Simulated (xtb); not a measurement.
# C2HF3 (SMILES [CH]C(F)(F)F): GFN2-xTB

Aim: the vertical triplet–quintet gap of C2HF3 at GFN2-xTB, from 2 runs. 

Program for the calculation: xtb 6.7.1.

1 further run of the same task is left out (set aside as unsound or not needed).

### 1 Starting point

C2HF3: 6 atoms, total charge 0, spin state triplet. SMILES: `[CH]C(F)(F)F`. The coordinates come from a GFN2-xTB relaxation.

Bond lengths: C1–C2 1.446 Å, C2–F3 1.335 Å, C2–F4 1.359 Å, C2–F5 1.358 Å, C1–H6 1.064 Å. Angles: C1–C2–F3 114.0°, C1–C2–F4 112.1°, C1–C2–F5 112.2°, F3–C2–F4 106.4°, F3–C2–F5 106.4°, F4–C2–F5 105.1°, C2–C1–H6 134.9°.

### 2 Energy and gradient at GFN2-xTB

xcontrol reads:

```
$chrg 0
$spin 2
$end
```

struc.xyz reads:

```xyz
6

C     -0.82461     0.59495     0.44194
C      0.31323    -0.19928     0.03437
F      1.09409    -0.58787     1.04535
F     -0.06072    -1.33024    -0.61912
F      1.11589     0.46460    -0.83733
H     -1.63790     1.05784    -0.06521
```

Started as:

```bash
$ xtb --json --input xcontrol --grad --gfn2 -- struc.xyz > xtb.out 2> xtb.err
```

The log of the run:

```text
* xtb version 6.7.1
[...]
          :  # basis functions                  21          :
[...]
          :  # electrons                        30          :
[...]
          :  Hamiltonian                  GFN2-xTB          :
[...]
          :  net charge                          0          :
          :  unpaired electrons                  2          :
[...]
   *** convergence criteria satisfied after 9 iterations ***
[...]
         ::                     SUMMARY                     ::
         :::::::::::::::::::::::::::::::::::::::::::::::::::::
         :: total energy             -18.789882397511 Eh    ::
         :: gradient norm              0.000806929225 Eh/a0 ::
         :: HOMO-LUMO gap             11.482416879004 eV    ::
         ::.................................................::
         :: SCC energy               -18.862816097173 Eh    ::
         :: -> isotropic ES            0.041582604961 Eh    ::
         :: -> anisotropic ES          0.002101208005 Eh    ::
         :: -> anisotropic XC         -0.015655737002 Eh    ::
         :: -> dispersion             -0.002146720759 Eh    ::
         :: repulsion energy           0.072933699662 Eh    ::
         :: add. restraining           0.000000000000 Eh    ::
         :: total charge              -0.000000000000 e     ::
         :::::::::::::::::::::::::::::::::::::::::::::::::::::
[...]
        16        1.0000           -0.4206588             -11.4467 (HOMO)
        17                          0.0013122               0.0357 (LUMO)
[...]
     #   Z          covCN         q      C6AA      α(0)
     1   6 C        1.914    -0.086    33.470     9.343
     2   6 C        3.330     0.504    17.130     6.568
     3   9 F        0.791    -0.179    11.021     3.921
     4   9 F        0.791    -0.189    11.124     3.940
     5   9 F        0.791    -0.189    11.123     3.940
     6   1 H        0.927     0.140     1.464     1.892
[...]
     #   Z sym  total        # sym  WBO       # sym  WBO       # sym  WBO
 ---------------------------------------------------------------------------
     1   6 C    2.211 --     2 C    1.054     6 H    0.961
     2   6 C    3.862 --     1 C    1.054     3 F    0.962     5 F    0.919
                             4 F    0.919
     3   9 F    1.099 --     2 C    0.962
     4   9 F    1.094 --     2 C    0.919
     5   9 F    1.094 --     2 C    0.919
     6   1 H    0.980 --     1 C    0.961
 ---------------------------------------------------------------------------
[...]
molecular dipole:
                 x           y           z       tot (Debye)
 q only:       -0.746       0.501       0.110
   full:       -0.856       0.563       0.043       2.607
molecular quadrupole (traceless):
[...]
          | TOTAL ENERGY              -18.789882397511 Eh   |
          | GRADIENT NORM               0.000806929225 Eh/α |
          | HOMO-LUMO GAP              11.482416879004 eV   |
           -------------------------------------------------
[...]
```

Standard error:

```text
normal termination of xtb
```

It took 0.026 s on 1 thread of Intel Xeon Platinum 8559C (Emerald Rapids), shared host.

### 3 The quintet, same level

detailed.inp reads:

```
$scc
   broydamp=0.05
$end
```

coord reads:

```
$coord
     -1.558287059628      1.124292557846      0.835145563517  c
      0.591918914017     -0.376584622115      0.064949886903  c
      2.067530455692     -1.110913296884      1.975425204378  f
     -0.114744170287     -2.513789280022     -1.169967238278  f
      2.108726485209      0.877966757501     -1.582324375933  f
     -3.095182419525      1.999027883674     -0.123229040587  h
$end
```

Started as:

```bash
$ xtb coord --iterations 500 -I detailed.inp --pop --wbo --grad --uhf 4 | tee run.log
```

The log of the run:

```text
* xtb version 6.7.1
[...]
          :  # basis functions                  21          :
[...]
          :  # electrons                        30          :
[...]
          :  Hamiltonian                  GFN2-xTB          :
[...]
          :  net charge                          0          :
          :  unpaired electrons                  4          :
[...]
   *** convergence criteria satisfied after 16 iterations ***
[...]
         ::                     SUMMARY                     ::
         :::::::::::::::::::::::::::::::::::::::::::::::::::::
         :: total energy             -18.253483244923 Eh    ::
         :: gradient norm              0.584598061425 Eh/a0 ::
         :: HOMO-LUMO gap              0.968638931072 eV    ::
         ::.................................................::
         :: SCC energy               -18.326416944583 Eh    ::
         :: -> isotropic ES            0.020990562635 Eh    ::
         :: -> anisotropic ES          0.003459290328 Eh    ::
         :: -> anisotropic XC         -0.017261196373 Eh    ::
         :: -> dispersion             -0.002177415572 Eh    ::
         :: repulsion energy           0.072933699660 Eh    ::
         :: add. restraining           0.000000000000 Eh    ::
         :: total charge              -0.000000000001 e     ::
         :::::::::::::::::::::::::::::::::::::::::::::::::::::
[...]
        17        1.0000            0.0065523               0.1783 (HOMO)
        18                          0.0421491               1.1469 (LUMO)
[...]
     #   Z          covCN         q      C6AA      α(0)
     1   6 c        1.914    -0.097    33.779     9.386
     2   6 c        3.330     0.388    18.731     6.868
     3   9 f        0.791    -0.127    10.504     3.828
     4   9 f        0.791    -0.120    10.440     3.817
     5   9 f        0.791    -0.119    10.436     3.816
     6   1 h        0.927     0.074     2.038     2.232
[...]
molecular dipole:
                 x           y           z       tot (Debye)
 q only:       -0.349       0.230       0.014
   full:       -0.382       0.227      -0.120       1.170
molecular quadrupole (traceless):
[...]
          | TOTAL ENERGY              -18.253483244923 Eh   |
          | GRADIENT NORM               0.584598061425 Eh/α |
          | HOMO-LUMO GAP               0.968638931072 eV   |
           -------------------------------------------------
[...]
```

Standard error:

```text
normal termination of xtb
```

Run time: 0.03 s. Hardware: 1 thread of Intel Xeon Platinum 8559C (Emerald Rapids), shared host.

### 4 What came out

Level: GFN2-xTB.

| quantity | value |
| --- | --- |
| triplet: total energy | -18.78988 Eh |
| triplet: dipole moment | 2.61 D |
| triplet: HOMO energy (partly filled) | -11.45 eV |
| triplet: LUMO energy | 0.04 eV |
| triplet: dispersion energy | -5.64 kJ/mol |
| triplet: largest force on an atom | 0.027 eV/Å |
| triplet: mean polarisability (D4 model) | 29.6 bohr³ |
| quintet: total energy | -18.25348 Eh |
| quintet: dipole moment | 1.17 D |
| quintet: HOMO energy (partly filled) | 0.18 eV |
| quintet: LUMO energy | 1.15 eV |
| quintet: dispersion energy | -5.72 kJ/mol |
| quintet: largest force on an atom | 23.378 eV/Å |
| quintet: mean polarisability (D4 model) | 29.9 bohr³ |
| vertical energy of the quintet above the triplet | 14.596 eV |

What this shows: The method runs without spin polarisation, so open shells lack the exchange term that lowers high spin: such gaps come out too high and can have the wrong sign. At this shape the quintet lies 14.60 eV (1408 kJ/mol) above the triplet. Mulliken charges (triplet) run from -0.19 on F4 to +0.50 on C2.
